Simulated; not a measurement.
in.yaml

```yaml
crystal:
  periodic: [false, false, false]
  atoms:
    - {symbol: Al, position_ang: [0.000000, 0.000000, 0.000000]}
    - {symbol: Be, position_ang: [0.000000, 0.000000, 2.961000]}
basis:
  gaussian: {orbitals: pcseg-2}
magnetization: {spin_polarized: false, initial_magnetization: 1}
correlation: {method: ccsd_t, frozen_orbitals: {Al: 20}}
accuracy: high
```

```sh
$ dft run in.yaml --threads 1 --pin off --events-out ev --progress --plain --max-ram 2393MiB
```

Question: One thing in this input was set wrong on purpose, beside settings that are merely unusual. What is the gravest fault, and what does the program do?

Answer: Wrong frozen-orbital counts. How the run ends: refused.
```
Error: "frozen_orbitals" has no count for Be
```

Timing: the CCSD(T)/pcseg-2 run behind this (2 atoms in its input) lasted 0.06 s of wall time on one thread of AMD EPYC 7B13. The host was shared with other jobs. The program was a development build.
